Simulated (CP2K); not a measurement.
# B2H4O (SMILES BBO): PM6

Aim: the energy difference between two shapes of B2H4O at PM6, from 2 runs. 

The results are computed with CP2K 2026.2.

3 further runs of the same task are left out: 3 set aside as unsound or not needed.

## (1) The structure to begin with

The species is B2H4O (7 atoms), meant as a singlet with charge 0. SMILES: `BBO`. Geometry: relaxed at GFN2-xTB. This is one conformer, not always the lowest.

Bond lengths: B1–B2 1.656 Å, B2–O3 1.342 Å, B1–H4 1.172 Å, B1–H5 1.172 Å, B2–H6 1.199 Å, O3–H7 0.958 Å. Angles: B1–B2–O3 124.4°, B1–B2–H6 117.2°, O3–B2–H6 118.4°, B2–B1–H4 122.2°, B2–B1–H5 122.2°, B2–O3–H7 117.6°, H4–B1–H5 115.3°.

## (2) Energy and forces at PM6

mol.inp reads:

```
&GLOBAL
  PROJECT mol
  RUN_TYPE ENERGY_FORCE
  PRINT_LEVEL MEDIUM
&END GLOBAL

&FORCE_EVAL
  METHOD QS
  &DFT
    &QS
      METHOD PM6
      EPS_DEFAULT 1.0E-10
      &SE
        &COULOMB
          CUTOFF [angstrom] 50
          RC_RANGE [angstrom] 0
        &END COULOMB
        &EXCHANGE
          CUTOFF [angstrom] 50
          RC_RANGE [angstrom] 0
        &END EXCHANGE
      &END SE
    &END QS
    &POISSON
      PERIODIC NONE
      POISSON_SOLVER ANALYTIC
    &END POISSON
    &SCF
      SCF_GUESS ATOMIC
      EPS_SCF 1.0E-06
      MAX_SCF 80
      ADDED_MOS 8
      &DIAGONALIZATION
        ALGORITHM STANDARD
      &END DIAGONALIZATION
      &MIXING
        METHOD DIRECT_P_MIXING
        ALPHA 0.4
      &END MIXING
    &END SCF
    &PRINT
      &MOMENTS
        PERIODIC F
        REFERENCE COM
        MAX_MOMENT 1
      &END MOMENTS
      &MO ON
        ENERGIES T
        OCCUPATION_NUMBERS T
        NDIGITS 6
        &EACH
          QS_SCF 0
        &END EACH
        ADD_LAST NUMERIC
      &END MO
      &HIRSHFELD OFF
      &END HIRSHFELD
    &END PRINT
  &END DFT
  &SUBSYS
    &CELL
      ABC 19.6 18 19.1
      PERIODIC NONE
    &END CELL
    &COORD
      B      8.961545     9.167660     9.128615
      B     10.380085     9.060870     9.975855
      O     10.776755     7.975670    10.658045
      H      8.896465     8.919420     7.985225
      H      7.981865     9.602430     9.602945
      H     11.093005    10.024330     9.973225
      H     11.618135     8.021080    11.114775
    &END COORD
  &END SUBSYS
  &PRINT
    &FORCES ON
    &END FORCES
  &END PRINT
&END FORCE_EVAL
```

Command:

```bash
$ OMP_NUM_THREADS=1 cp2k.psmp -i mol.inp > mol.out 2>&1
```

The log of the run:

```text
CP2K| version string:                                       CP2K version 2026.2
[...]
 GLOBAL| Method name                                                        CP2K
[...]
 GLOBAL| Run type                                                   ENERGY_FORCE
[...]
                             - Atoms:                                          7
[...]
                             - Spherical basis functions:                     16
[...]
 Number of electrons:                                                         16
[...]
     1 P_Mix/Diag. 0.40E+00    0.0     0.76698763       -12.8543472879 -1.29E+01
[...]
    17 DIIS/Diag.  0.32E-06    0.0     0.00000066       -16.7496752937 -8.58E-12
  *** SCF run converged in    17 steps ***
  Core-core repulsion energy [eV]:                            608.23845046485633
  Core Hamiltonian energy [eV]:                              -725.94521934697480
  Two-electron integral energy [eV]:                         -676.15015001499273
  Electronic energy [eV]:                                   -1064.02029435447116
  Total energy [eV]:                                         -455.78184388961495
  Atomic reference energy [eV]:                               454.57758295816990
  Heat of formation [kcal/mol]:                               -27.77091901196087
[...]
 SE_DIPOLE| Moment [Debye]         -1.19201875      -0.56450555      -0.43603731
 SE_DIPOLE| Derivative [a.u.]       0.00000000       0.00000000       0.00000000
 ENERGY| Total FORCE_EVAL ( QS ) energy [hartree]            -16.749675293703241
 FORCES| Atomic forces [hartree/bohr]
 FORCES|   Atom     x               y               z               |f|
 FORCES|      1  1.21172147E-02 -4.99943113E-03  9.09774800E-03   1.59558837E-02
 FORCES|      2 -1.39678113E-02  2.05437728E-02 -1.65220936E-02   2.98349783E-02
 FORCES|      3  1.65706592E-03 -1.18475733E-02  5.91864085E-03   1.33469536E-02
 FORCES|      4  5.10448555E-03 -2.43850322E-03 -5.89273710E-03   8.16862419E-03
 FORCES|      5 -2.18213106E-03  3.03199460E-03  7.14874547E-03   8.06593138E-03
 FORCES|      6 -3.04269183E-03 -1.72710433E-03 -1.01425223E-03   3.64274217E-03
 FORCES|      7  3.13867978E-04 -2.56315537E-03  1.26394858E-03   2.87503819E-03
 FORCES| Sum     6.93889390E-17 -4.33680869E-17  3.36536354E-16
 FORCES| Total atomic force                                       3.46341354E-16
[...]
```

Run time: 0.48 s. Hardware: 1 thread of Arm Neoverse N1, shared host; peak memory 0.14 GiB.

## (3) The distorted shape at the same level

gas.inp reads:

```
&GLOBAL
  PROJECT gas
  RUN_TYPE ENERGY_FORCE
  PRINT_LEVEL MEDIUM
&END GLOBAL
&FORCE_EVAL
  METHOD QS
  &DFT
    &QS
      METHOD PM6
      EPS_DEFAULT 1.0E-10
      &SE
        &COULOMB
          CUTOFF [angstrom] 50
          RC_RANGE [angstrom] 0
        &END COULOMB
        &EXCHANGE
          CUTOFF [angstrom] 50
          RC_RANGE [angstrom] 0
        &END EXCHANGE
      &END SE
    &END QS
    &POISSON
      PERIODIC NONE
      POISSON_SOLVER ANALYTIC
    &END POISSON
    &SCF
      SCF_GUESS ATOMIC
      EPS_SCF 1.0E-06
      MAX_SCF 80
      ADDED_MOS 8
      &DIAGONALIZATION
        ALGORITHM STANDARD
      &END DIAGONALIZATION
      &MIXING
        METHOD DIRECT_P_MIXING
        ALPHA 0.4
      &END MIXING
    &END SCF
    &PRINT
      &MOMENTS
        PERIODIC F
        REFERENCE COM
        MAX_MOMENT 1
      &END MOMENTS
      &MO ON
        ENERGIES T
        OCCUPATION_NUMBERS T
        NDIGITS 6
        &EACH
          QS_SCF 0
        &END EACH
        ADD_LAST NUMERIC
      &END MO
      &HIRSHFELD OFF
      &END HIRSHFELD
    &END PRINT
  &END DFT
  &SUBSYS
    &CELL
      ABC 19.6 18 19.2
      PERIODIC NONE
    &END CELL
    &COORD
      B      8.971519     9.071603     9.105062
      B     10.398215     8.927901    10.016470
      O     10.753768     7.992696    10.744514
      H      8.911177     9.032235     8.001258
      H      7.996899     9.647583     9.584189
      H     11.058271    10.007304     9.943297
      H     11.603101     7.997372    11.198742
    &END COORD
  &END SUBSYS
  &PRINT
    &FORCES ON
    &END FORCES
  &END PRINT
&END FORCE_EVAL
```

Command:

```bash
$ OMP_NUM_THREADS=1 cp2k.psmp gas.inp > gas.out
```

The log of the run:

```text
CP2K| version string:                                       CP2K version 2026.2
[...]
 GLOBAL| Method name                                                        CP2K
[...]
 GLOBAL| Run type                                                   ENERGY_FORCE
[...]
                             - Atoms:                                          7
[...]
                             - Spherical basis functions:                     16
[...]
 Number of electrons:                                                         16
[...]
     1 P_Mix/Diag. 0.40E+00    0.0     0.78568546       -12.7650928339 -1.28E+01
[...]
    17 DIIS/Diag.  0.29E-06    0.0     0.00000059       -16.7258830317 -1.05E-11
  *** SCF run converged in    17 steps ***
  Core-core repulsion energy [eV]:                            613.68250255664259
  Core Hamiltonian energy [eV]:                              -724.65973938407774
  Two-electron integral energy [eV]:                         -688.31437337792522
  Electronic energy [eV]:                                   -1068.81692607304035
  Total energy [eV]:                                         -455.13442351639776
  Atomic reference energy [eV]:                               454.57758295816990
  Heat of formation [kcal/mol]:                               -12.84104934514965
[...]
 SE_DIPOLE| Moment [Debye]         -1.54314394      -0.05039051      -0.77508401
 SE_DIPOLE| Derivative [a.u.]       0.00000000       0.00000000       0.00000000
 ENERGY| Total FORCE_EVAL ( QS ) energy [hartree]            -16.725883031735680
 FORCES| Atomic forces [hartree/bohr]
 FORCES|   Atom     x               y               z               |f|
 FORCES|      1  6.09913546E-03  2.24068572E-02  6.80357659E-02   7.18897221E-02
 FORCES|      2 -5.08759528E-02  1.23922490E-01 -8.88535082E-02   1.60748537E-01
 FORCES|      3  4.03139847E-02 -8.80298096E-02  6.54650197E-02   1.16876574E-01
 FORCES|      4  4.06801165E-03 -1.04917565E-02 -4.79102516E-02   4.92140008E-02
 FORCES|      5  1.94774011E-02 -1.45595094E-02 -1.04210358E-03   2.43399763E-02
 FORCES|      6 -1.64511931E-02 -2.76629182E-02 -2.25283325E-04   3.21858595E-02
 FORCES|      7 -2.63138700E-03 -5.58535338E-03  4.53036109E-03   7.65797242E-03
 FORCES| Sum     1.94289029E-16  1.17961196E-16 -4.16333634E-17
 FORCES| Total atomic force                                       2.31076627E-16
[...]
```

Wall time 0.46 s (1 thread of Arm Neoverse N1, shared host); peak memory 0.14 GiB.

## (4) Summary of results

Level: PM6.

| quantity | value |
| --- | --- |
| first shape: total energy | -16.74968 Eh |
| first shape: dipole moment | 1.39 D |
| first shape: HOMO energy | -9.66 eV |
| first shape: LUMO energy | -0.20 eV |
| first shape: HOMO–LUMO gap | 9.46 eV |
| first shape: heat of formation at this unrelaxed shape | -27.8 kcal/mol |
| first shape: largest force on an atom | 1.534 eV/Å |
| distorted shape: total energy | -16.72588 Eh |
| distorted shape: dipole moment | 1.73 D |
| distorted shape: HOMO energy | -9.22 eV |
| distorted shape: LUMO energy | -0.06 eV |
| distorted shape: HOMO–LUMO gap | 9.16 eV |
| distorted shape: heat of formation at this unrelaxed shape | -12.8 kcal/mol |
| distorted shape: largest force on an atom | 8.266 eV/Å |
| energy change with the atoms displaced | 0.647 eV |

What this shows: With the atoms displaced the energy rises by 0.65 eV (14.9 kcal/mol). The first shape isn't relaxed at this level, so the change isn't measured from a minimum. The largest force (first shape) is 1.53 eV/Å: the shape isn't a stationary point for this species at this level.
